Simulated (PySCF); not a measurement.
# C₃H₃F₃: core binding energies at several levels of theory, part 4 of 4

PySCF 2.14.0. Atoms count from 0. The steps go on from the part before.

## (9) Core holes by ΔSCF: SCAN, X2C

What the job is given:

```
{"job": {"kind": "xps", "basis": "def2-TZVP"}, "charge": 0, "multiplicity": 1}
F      1.836772    -0.021142    -0.644172
C      0.830007    -0.108100     0.246780
C     -0.357063     0.822143     0.064604
C     -0.475492    -0.628652    -0.220222
F     -0.593704    -1.036503    -1.482025
F     -1.195569    -1.401152     0.598588
H      1.160962    -0.351575     1.262448
H     -0.839640     1.234116     0.954320
H     -0.310671     1.474037    -0.812167
```

Method: delta-SCF UKS SCAN, def2-TZVP on the ionised atom, pcseg-1 elsewhere, spin-free X2C.

Log:

```text
ground state, core basis on atom 0 (F), 116 functions
  cycle   1  E = -415.65943960  |g| = 7.44e-01
  cycle   2  E = -415.50074926  |g| = 1.26e+00
  cycle   3  E = -415.74452848  |g| = 1.19e-01
  cycle   4  E = -415.74723132  |g| = 4.26e-02
  cycle   5  E = -415.74761518  |g| = 1.08e-02
  cycle   6  E = -415.74763761  |g| = 3.78e-03
  cycle   7  E = -415.74763910  |g| = 1.29e-03
  cycle   8  E = -415.74763915  |g| = 4.80e-04
  E(ground) = -415.74478767 Eh
hole in F 1s of atom 0
  cycle   1  E = -389.37668174  |g| = 2.45e+00
  cycle   2  E = -388.92077077  |g| = 2.07e+00
  cycle   3  E = -390.00624716  |g| = 7.19e-01
  cycle   4  E = -390.19028072  |g| = 3.42e-01
  cycle   5  E = -390.23183814  |g| = 9.92e-02
  cycle   6  E = -390.23419204  |g| = 4.75e-02
  cycle   7  E = -390.23504343  |g| = 5.39e-03
  cycle   8  E = -390.23505404  |g| = 3.26e-03
  cycle   9  E = -390.23505619  |g| = 1.21e-03
  cycle  10  E = -390.23505813  |g| = 2.86e-04
  E(ion) = -390.23859068 Eh   <S^2> = 0.7564   hole on atom = 1.000   binding energy = 694.059 eV
ground state, core basis on atom 1 (C), 116 functions
  cycle   1  E = -415.71261107  |g| = 8.10e-02
  cycle   2  E = -415.71061615  |g| = 1.37e-01
  cycle   3  E = -415.71358433  |g| = 6.89e-03
  cycle   4  E = -415.71359159  |g| = 2.77e-03
  cycle   5  E = -415.71359206  |g| = 7.69e-04
  cycle   6  E = -415.71359364  |g| = 2.00e-04
  E(ground) = -415.70926496 Eh
hole in C 1s of atom 1
  cycle   1  E = -404.36370134  |g| = 1.47e+00
  cycle   2  E = -403.33727876  |g| = 2.01e+00
  cycle   3  E = -404.79766670  |g| = 5.36e-01
  cycle   4  E = -404.87338843  |g| = 2.82e-01
  cycle   5  E = -404.89800805  |g| = 6.43e-02
  cycle   6  E = -404.89962162  |g| = 2.11e-02
  cycle   7  E = -404.89982993  |g| = 6.48e-03
  cycle   8  E = -404.89984955  |g| = 4.25e-03
  cycle   9  E = -404.89985840  |g| = 1.66e-03
  cycle  10  E = -404.89986152  |g| = 7.98e-04
  cycle  11  E = -404.89986214  |g| = 3.24e-04
  E(ion) = -404.89627938 Eh   <S^2> = 0.7718   hole on atom = 1.000   binding energy = 294.236 eV
ground state, core basis on atom 2 (C), 116 functions
  cycle   1  E = -415.70979161  |g| = 1.89e-02
  cycle   2  E = -415.70975035  |g| = 2.26e-02
  cycle   3  E = -415.70987061  |g| = 3.66e-03
  cycle   4  E = -415.70987572  |g| = 1.50e-03
  cycle   5  E = -415.70987552  |g| = 5.89e-04
  cycle   6  E = -415.70987496  |g| = 6.78e-05
  E(ground) = -415.70605682 Eh
hole in C 1s of atom 2
  cycle   1  E = -404.43170151  |g| = 1.47e+00
  cycle   2  E = -403.63901362  |g| = 1.80e+00
  cycle   3  E = -404.86586675  |g| = 5.33e-01
  cycle   4  E = -404.94440055  |g| = 2.97e-01
  cycle   5  E = -404.97124395  |g| = 5.86e-02
  cycle   6  E = -404.97247817  |g| = 2.10e-02
  cycle   7  E = -404.97266111  |g| = 6.06e-03
  cycle   8  E = -404.97267476  |g| = 3.56e-03
  cycle   9  E = -404.97268035  |g| = 1.06e-03
  cycle  10  E = -404.97268259  |g| = 6.81e-04
  cycle  11  E = -404.97268176  |g| = 3.27e-04
  E(ion) = -404.96847399 Eh   <S^2> = 0.7685   hole on atom = 1.000   binding energy = 292.185 eV
ground state, core basis on atom 3 (C), 116 functions
  cycle   1  E = -415.71663548  |g| = 2.56e-02
  cycle   2  E = -415.71652734  |g| = 3.50e-02
  cycle   3  E = -415.71674934  |g| = 5.17e-03
  cycle   4  E = -415.71675420  |g| = 1.78e-03
  cycle   5  E = -415.71675354  |g| = 5.47e-04
  cycle   6  E = -415.71675473  |g| = 1.27e-04
  E(ground) = -415.71242002 Eh
hole in C 1s of atom 3
  cycle   1  E = -404.29687067  |g| = 1.48e+00
  cycle   2  E = -402.77369241  |g| = 2.34e+00
  cycle   3  E = -404.71941236  |g| = 5.55e-01
  cycle   4  E = -404.78495459  |g| = 3.64e-01
  cycle   5  E = -404.82498848  |g| = 9.23e-02
  cycle   6  E = -404.82785178  |g| = 2.91e-02
  cycle   7  E = -404.82814221  |g| = 1.08e-02
  cycle   8  E = -404.82818522  |g| = 4.12e-03
  cycle   9  E = -404.82819546  |g| = 1.22e-03
  cycle  10  E = -404.82819835  |g| = 7.44e-04
  cycle  11  E = -404.82819790  |g| = 3.84e-04
  E(ion) = -404.82527448 Eh   <S^2> = 0.7700   hole on atom = 1.000   binding energy = 296.254 eV
ground state, core basis on atom 4 (F), 116 functions
  cycle   1  E = -415.74654121  |g| = 5.89e-02
  cycle   2  E = -415.74580987  |g| = 8.72e-02
  cycle   3  E = -415.74691606  |g| = 1.12e-02
  cycle   4  E = -415.74692966  |g| = 4.43e-03
  cycle   5  E = -415.74693510  |g| = 5.78e-04
  cycle   6  E = -415.74693356  |g| = 2.32e-04
  E(ground) = -415.74399204 Eh
hole in F 1s of atom 4
  cycle   1  E = -389.36233610  |g| = 2.46e+00
  cycle   2  E = -389.00388961  |g| = 2.04e+00
  cycle   3  E = -390.02919378  |g| = 6.78e-01
  cycle   4  E = -390.17382127  |g| = 3.52e-01
  cycle   5  E = -390.21635441  |g| = 8.48e-02
  cycle   6  E = -390.21806764  |g| = 4.30e-02
  cycle   7  E = -390.21883617  |g| = 4.50e-03
  cycle   8  E = -390.21884363  |g| = 2.17e-03
  cycle   9  E = -390.21884488  |g| = 4.58e-04
  E(ion) = -390.22235706 Eh   <S^2> = 0.7565   hole on atom = 1.000   binding energy = 694.479 eV
ground state, core basis on atom 5 (F), 116 functions
  cycle   1  E = -415.74572711  |g| = 9.49e-02
  cycle   2  E = -415.74308556  |g| = 1.59e-01
  cycle   3  E = -415.74691677  |g| = 9.40e-03
  cycle   4  E = -415.74692731  |g| = 5.38e-03
  cycle   5  E = -415.74693140  |g| = 6.90e-04
  cycle   6  E = -415.74693039  |g| = 1.49e-04
  E(ground) = -415.74372521 Eh
hole in F 1s of atom 5
  cycle   1  E = -389.36196347  |g| = 2.46e+00
  cycle   2  E = -388.90367740  |g| = 2.09e+00
  cycle   3  E = -389.97139437  |g| = 7.65e-01
  cycle   4  E = -390.17059531  |g| = 3.71e-01
  cycle   5  E = -390.21509670  |g| = 9.96e-02
  cycle   6  E = -390.21773004  |g| = 4.68e-02
  cycle   7  E = -390.21863905  |g| = 4.65e-03
  cycle   8  E = -390.21864595  |g| = 2.71e-03
  cycle   9  E = -390.21864895  |g| = 6.65e-04
  cycle  10  E = -390.21864922  |g| = 3.70e-04
  E(ion) = -390.22285973 Eh   <S^2> = 0.7567   hole on atom = 1.000   binding energy = 694.458 eV
```

Wall time 23 s (1 thread of Arm Neoverse V2, shared host); peak memory 0.5 GiB.

Binding energies by hole, beside the orbital energy of the ground state; the difference holds orbital relaxation and, for a density functional, its self-interaction error:

| hole | stands for | environment | ΔSCF (eV) | −ε (eV) | ⟨S²⟩ |
| --- | --- | --- | --- | --- | --- |
| F1s on F0 | F0 | fluorine on an sp3 carbon | 694.06 | 667.2 | 0.756 |
| C1s on C1 | C1 | three-membered-ring carbon bearing a halogen | 294.24 | 276.5 | 0.772 |
| C1s on C2 | C2 | three-membered-ring carbon | 292.18 | 274.5 | 0.768 |
| C1s on C3 | C3 | three-membered-ring carbon bearing a halogen | 296.25 | 278.4 | 0.770 |
| F1s on F4 | F4 | fluorine of a CF2 group | 694.48 | 667.6 | 0.757 |
| F1s on F5 | F5 | fluorine of a CF2 group | 694.46 | 667.6 | 0.757 |

## (10) X-ray photoelectron lines: SCAN, non-relativistic

Settings changed since step 9:

```diff
@@ -1,2 +1,2 @@
-{"job": {"kind": "xps", "basis": "def2-TZVP"}, "charge": 0, "multiplicity": 1}
+{"job": {"kind": "xps", "x2c": false}, "charge": 0, "multiplicity": 1}
 F      1.836772    -0.021142    -0.644172
```

With the program's defaults for keys left out, this is: delta-SCF UKS SCAN, pcX-2 on the ionised atom, pcseg-1 elsewhere, non-relativistic.

Log:

```text
ground state, core basis on atom 0 (F), 130 functions
  cycle   1  E = -415.36993440  |g| = 7.41e-01
  cycle   2  E = -415.21620538  |g| = 1.25e+00
  cycle   3  E = -415.45315008  |g| = 1.18e-01
  cycle   4  E = -415.45564035  |g| = 4.84e-02
  cycle   5  E = -415.45613274  |g| = 1.14e-02
  cycle   6  E = -415.45615624  |g| = 4.36e-03
  cycle   7  E = -415.45615879  |g| = 1.37e-03
  cycle   8  E = -415.45615973  |g| = 5.43e-04
  cycle   9  E = -415.45616033  |g| = 7.79e-05
  E(ground) = -415.45356002 Eh
hole in F 1s of atom 0
  cycle   1  E = -389.11022657  |g| = 2.57e+00
  cycle   2  E = -388.62043591  |g| = 2.34e+00
  cycle   3  E = -389.79741775  |g| = 6.72e-01
  cycle   4  E = -389.93500482  |g| = 3.85e-01
  cycle   5  E = -389.99067392  |g| = 9.34e-02
  cycle   6  E = -389.99266960  |g| = 4.81e-02
  cycle   7  E = -389.99355446  |g| = 6.26e-03
  cycle   8  E = -389.99356694  |g| = 3.46e-03
  cycle   9  E = -389.99357028  |g| = 1.27e-03
  cycle  10  E = -389.99356989  |g| = 3.62e-04
  E(ion) = -389.99710486 Eh   <S^2> = 0.7570   hole on atom = 1.000   binding energy = 692.705 eV
ground state, core basis on atom 1 (C), 130 functions
  cycle   1  E = -415.42016481  |g| = 8.75e-02
  cycle   2  E = -415.41823815  |g| = 1.35e-01
  cycle   3  E = -415.42108033  |g| = 1.20e-02
  cycle   4  E = -415.42110131  |g| = 5.84e-03
  cycle   5  E = -415.42110769  |g| = 1.18e-03
  cycle   6  E = -415.42110842  |g| = 2.05e-04
  E(ground) = -415.41645299 Eh
hole in C 1s of atom 1
  cycle   1  E = -404.07262783  |g| = 1.51e+00
  cycle   2  E = -402.98158124  |g| = 2.17e+00
  cycle   3  E = -404.54367857  |g| = 4.89e-01
  cycle   4  E = -404.59641882  |g| = 2.95e-01
  cycle   5  E = -404.62247589  |g| = 7.00e-02
  cycle   6  E = -404.62427997  |g| = 2.07e-02
  cycle   7  E = -404.62447063  |g| = 7.12e-03
  cycle   8  E = -404.62448994  |g| = 4.72e-03
  cycle   9  E = -404.62449872  |g| = 1.59e-03
  cycle  10  E = -404.62450108  |g| = 9.25e-04
  cycle  11  E = -404.62450211  |g| = 3.13e-04
  E(ion) = -404.62099940 Eh   <S^2> = 0.7727   hole on atom = 1.000   binding energy = 293.759 eV
ground state, core basis on atom 2 (C), 130 functions
  cycle   1  E = -415.41686275  |g| = 4.09e-02
  cycle   2  E = -415.41683134  |g| = 2.11e-02
  cycle   3  E = -415.41686604  |g| = 1.75e-02
  cycle   4  E = -415.41693472  |g| = 2.95e-03
  cycle   5  E = -415.41693432  |g| = 7.44e-04
  cycle   6  E = -415.41693508  |g| = 1.15e-04
  E(ground) = -415.41268701 Eh
hole in C 1s of atom 2
  cycle   1  E = -404.14119981  |g| = 1.51e+00
  cycle   2  E = -403.29579734  |g| = 1.96e+00
  cycle   3  E = -404.61482071  |g| = 4.84e-01
  cycle   4  E = -404.66725941  |g| = 3.13e-01
  cycle   5  E = -404.69668101  |g| = 6.39e-02
  cycle   6  E = -404.69800932  |g| = 2.07e-02
  cycle   7  E = -404.69817564  |g| = 7.78e-03
  cycle   8  E = -404.69819290  |g| = 4.82e-03
  cycle   9  E = -404.69820231  |g| = 1.12e-03
  cycle  10  E = -404.69820283  |g| = 8.30e-04
  cycle  11  E = -404.69820312  |g| = 3.35e-04
  E(ion) = -404.69395093 Eh   <S^2> = 0.7697   hole on atom = 1.000   binding energy = 291.672 eV
ground state, core basis on atom 3 (C), 130 functions
  cycle   1  E = -415.42465600  |g| = 4.26e-02
  cycle   2  E = -415.42463330  |g| = 2.24e-02
  cycle   3  E = -415.42465633  |g| = 2.00e-02
  cycle   4  E = -415.42472756  |g| = 2.19e-03
  cycle   5  E = -415.42472828  |g| = 8.77e-04
  cycle   6  E = -415.42472935  |g| = 1.16e-04
  E(ground) = -415.42008617 Eh
hole in C 1s of atom 3
  cycle   1  E = -404.00497056  |g| = 1.51e+00
  cycle   2  E = -402.18738157  |g| = 2.60e+00
  cycle   3  E = -404.44217442  |g| = 5.58e-01
  cycle   4  E = -404.49576474  |g| = 4.15e-01
  cycle   5  E = -404.54783547  |g| = 9.95e-02
  cycle   6  E = -404.55102984  |g| = 3.06e-02
  cycle   7  E = -404.55133595  |g| = 1.33e-02
  cycle   8  E = -404.55139261  |g| = 5.03e-03
  cycle   9  E = -404.55140594  |g| = 1.33e-03
  cycle  10  E = -404.55140797  |g| = 8.35e-04
  cycle  11  E = -404.55140830  |g| = 3.79e-04
  E(ion) = -404.54858091 Eh   <S^2> = 0.7714   hole on atom = 1.000   binding energy = 295.829 eV
ground state, core basis on atom 4 (F), 130 functions
  cycle   1  E = -415.45537248  |g| = 6.45e-02
  cycle   2  E = -415.45499236  |g| = 6.31e-02
  cycle   3  E = -415.45547599  |g| = 2.77e-02
  cycle   4  E = -415.45557483  |g| = 4.01e-03
  cycle   5  E = -415.45557868  |g| = 8.45e-04
  cycle   6  E = -415.45557910  |g| = 2.22e-04
  E(ground) = -415.45290658 Eh
hole in F 1s of atom 4
  cycle   1  E = -389.09617212  |g| = 2.57e+00
  cycle   2  E = -388.70461448  |g| = 2.31e+00
  cycle   3  E = -389.81743022  |g| = 6.31e-01
  cycle   4  E = -389.91996328  |g| = 3.93e-01
  cycle   5  E = -389.97504839  |g| = 8.01e-02
  cycle   6  E = -389.97650725  |g| = 4.36e-02
  cycle   7  E = -389.97730051  |g| = 5.28e-03
  cycle   8  E = -389.97730931  |g| = 2.30e-03
  cycle   9  E = -389.97731264  |g| = 5.04e-04
  cycle  10  E = -389.97731181  |g| = 2.82e-04
  E(ion) = -389.98094131 Eh   <S^2> = 0.7571   hole on atom = 1.000   binding energy = 693.127 eV
ground state, core basis on atom 5 (F), 130 functions
  cycle   1  E = -415.45438052  |g| = 1.02e-01
  cycle   2  E = -415.45205116  |g| = 1.49e-01
  cycle   3  E = -415.45543677  |g| = 1.78e-02
  cycle   4  E = -415.45547737  |g| = 8.03e-03
  cycle   5  E = -415.45548644  |g| = 1.14e-03
  cycle   6  E = -415.45548724  |g| = 2.27e-04
  E(ground) = -415.45254758 Eh
hole in F 1s of atom 5
  cycle   1  E = -389.09554040  |g| = 2.57e+00
  cycle   2  E = -388.60321505  |g| = 2.36e+00
  cycle   3  E = -389.76320610  |g| = 7.18e-01
  cycle   4  E = -389.91336911  |g| = 4.20e-01
  cycle   5  E = -389.97362039  |g| = 9.45e-02
  cycle   6  E = -389.97592220  |g| = 4.70e-02
  cycle   7  E = -389.97684988  |g| = 5.11e-03
  cycle   8  E = -389.97685785  |g| = 2.85e-03
  cycle   9  E = -389.97686162  |g| = 6.72e-04
  cycle  10  E = -389.97686157  |g| = 4.20e-04
  E(ion) = -389.98132330 Eh   <S^2> = 0.7574   hole on atom = 1.000   binding energy = 693.107 eV
```

It took 25 s on 1 thread of Arm Neoverse V2, shared host; peak memory 0.5 GiB.

Binding energies by hole, beside the orbital energy of the ground state; the difference holds orbital relaxation and, for a density functional, its self-interaction error:

| hole | stands for | environment | ΔSCF (eV) | −ε (eV) | ⟨S²⟩ |
| --- | --- | --- | --- | --- | --- |
| F1s on F0 | F0 | fluorine on an sp3 carbon | 692.71 | 666.6 | 0.757 |
| C1s on C1 | C1 | three-membered-ring carbon bearing a halogen | 293.76 | 276.5 | 0.773 |
| C1s on C2 | C2 | three-membered-ring carbon | 291.67 | 274.5 | 0.770 |
| C1s on C3 | C3 | three-membered-ring carbon bearing a halogen | 295.83 | 278.4 | 0.771 |
| F1s on F4 | F4 | fluorine of a CF2 group | 693.13 | 667.0 | 0.757 |
| F1s on F5 | F5 | fluorine of a CF2 group | 693.11 | 667.0 | 0.757 |

## (11) Outcome

This closing draws on all 4 parts.

| quantity | value |
| --- | --- |
| point group | C1 |
| rotational constants (main isotopes) | 5.86, 3.06, 2.65 GHz |
| F1s binding energies, SCAN/pcX-2 | F4 693.77, F5 693.75, F0 693.35 eV |
| C1s binding energies, SCAN/pcX-2 | C3 295.92, C1 293.86, C2 291.77 eV |
| F1s binding energies, B3LYP/pcX-2 | F4 693.45, F5 693.44, F0 693.05 eV |
| C1s binding energies, B3LYP/pcX-2 | C3 296.02, C1 293.95, C2 291.89 eV |
| F1s binding energies, PBE0/pcX-2 | F4 692.88, F5 692.87, F0 692.48 eV |
| C1s binding energies, PBE0/pcX-2 | C3 295.48, C1 293.41, C2 291.35 eV |
| F1s binding energies, PBE/pcX-2 | F4 692.54, F5 692.51, F0 692.17 eV |
| C1s binding energies, PBE/pcX-2 | C3 294.83, C1 292.86, C2 290.86 eV |
| F1s binding energies, HF/pcX-2 | F5 693.08, F4 693.06, F0 692.55 eV |
| C1s binding energies, HF/pcX-2 | C3 296.24, C1 293.99, C2 291.81 eV |
| F1s binding energies, SCAN/pcX-1 | F4 693.93, F5 693.91, F0 693.47 eV |
| C1s binding energies, SCAN/pcX-1 | C3 295.94, C1 293.87, C2 291.79 eV |
| F1s binding energies, SCAN/def2-TZVP | F4 694.48, F5 694.46, F0 694.06 eV |
| C1s binding energies, SCAN/def2-TZVP | C3 296.25, C1 294.24, C2 292.18 eV |
| F1s binding energies, SCAN/pcX-2, non-relativistic | F4 693.13, F5 693.11, F0 692.71 eV |
| C1s binding energies, SCAN/pcX-2, non-relativistic | C3 295.83, C1 293.76, C2 291.67 eV |

**Reading.** Single values in the summary come from the first sound run of each kind (SCAN/pcX-2), which need not be the best level. The start of the PBE0/def2-SVP relaxation was shaken at random by about 0.01 Å, so part of the energy gained, and of the first lengths quoted, undoes that. Over 8 steps the energy fell by 0.134 eV; of the close pairs, C2–H8 changed most, 1.056 to 1.094 Å. At B3LYP/pcX-2: The F1s levels kept as sound span 0.40 eV, from F0 (fluorine on an sp3 carbon) up to F4 (fluorine of a CF2 group). At B3LYP/pcX-2: The C1s levels kept as sound span 4.13 eV, from C2 (three-membered-ring carbon) up to C3 (three-membered-ring carbon bearing a halogen). At HF/pcX-2: The C1s levels kept as sound span 4.43 eV, from C2 (three-membered-ring carbon) up to C3 (three-membered-ring carbon bearing a halogen). At SCAN/pcX-1: The C1s levels kept as sound span 4.15 eV, from C2 (three-membered-ring carbon) up to C3 (three-membered-ring carbon bearing a halogen). At SCAN/def2-TZVP: The F1s levels kept as sound span 0.42 eV, from F0 (fluorine on an sp3 carbon) up to F4 (fluorine of a CF2 group). At SCAN/pcX-2, non-relativistic: The C1s levels kept as sound span 4.16 eV, from C2 (three-membered-ring carbon) up to C3 (three-membered-ring carbon bearing a halogen).
